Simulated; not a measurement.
The (210) face of germanium in a growth gas of 10 Torr H2 at 1000 K. For the counts of H on the top face that lie lowest in this gas, and for the bare face, the lowest of the starts tried (cell area 37.1 Å²). G₀ is the top face's excess energy a cell: the slab's energy less bulk crystal and ½ H2 at 0 K for each atom, less the H-closed bottom (half the excess of the slab with H on both faces). Vibrations of the surface, zero-point energies and the entropy of mixing on the surface are left out, and the structures are those that fit small cells.

All values below come from PBE (plane waves to 420 eV, PAW).

```csv
structure (named by its start),H,G₀ (eV a cell)
no caps,0,2.19
"rebonded: 1 pair of surface atoms bonded, H on every dangling bond",2,1.62
"H on 3 of 4 dangling bonds, none on a Ge atom 1.3 Å lower (ends with 1.0 μB)",3,1.62
H on every dangling bond,4,0.93
```

Gas data: H2 has Θ_rot = 85.35 K, σ = 2, Θ_vib = 5987 K.

Find the chemical potential of H in this gas, then the surface energy of each structure. Which one does the gas favour?

For an ideal gas μ = −kT ln(q_t q_r q_v) with q_t = (2πmkT/h²)^(3/2) kT/p, q_r = T/(σΘ_rot), q_v = 1/(1 − e^(−Θ_vib/T)); kT = 0.0862 eV. H2: q_t = 1.76e8, q_r = 5.86, q_v = 1.003, μ = -1.789 eV, so Δμ(H) = -0.894 eV. With γ = (G₀ − n_H Δμ(H))/A and 1 eV/Å² = 16.02 J/m²: 0 H: 0.95 J/m²; 2 H: 1.47 J/m²; 3 H: 1.86 J/m²; 4 H: 1.95 J/m². Lowest: no caps, by 0.53 J/m².

Loss of hydrogen. The H-covered start (4 H) and the lowest bare one cross where Δμ(H) = (G₀(H) − G₀(bare))/n_H = -0.31 eV; at 10 Torr H2 the formula above reaches that value near 410 K. Above it the bare face is lower. The bare row is the best of small cells; a real clean face may reconstruct on a larger one and lie lower, which would bring the crossing down, and partly covered structures and the entropy of mixing smear the change over a range of temperature.
